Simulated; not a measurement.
Reaction (SMILES): C=O (CH2O) [formaldehyde] → O=C (CH2O) as triplet, charge 0 (to the triplet)

Wanted: adiabatic triplet-singlet gap, E(triplet) - E(singlet) (0 K, with zero-point energies), in eV. Conventions: no spin-orbit coupling; dispersion terms only where a functional's name holds one; UHF or UKS for open shells; non-relativistic; 6-31G* and kin with 6d, 5d where marked. First-principles rows: single points at B3LYP-D3(BJ) geometries, with unscaled harmonic terms from B3LYP/6-31G* at its own minima. Levels can end on unlike triplets.

```json
[
 {"species": "C=O (CH2O)", "coefficient": "-1", "E at B3LYP/6-31G*, Eh": "-114.50034", "E at PBE0/def2-TZVPD, Eh": "-114.41951", "zero-point energy, kcal/mol": "16.83"},
 {"species": "C=O (CH2O) as triplet, charge 0", "coefficient": "+1", "E at B3LYP/6-31G*, Eh": "-114.39188", "E at PBE0/def2-TZVPD, Eh": "-114.31460", "zero-point energy, kcal/mol": "14.75"}
]
```

 1 Eh = 27.2114 eV and 1 eV = 23.0605 kcal/mol.

### Question
Compute it at each level from the table.

### Answer

- B3LYP/6-31G*: the sum of coefficient times E is 0.10846 Eh, or 2.951 eV; the thermal terms add -0.090. Result: 2.86 eV.
- PBE0/def2-TZVPD: the sum of coefficient times E is 0.10491 Eh, or 2.855 eV; the thermal terms add -0.090. Result: 2.76 eV.
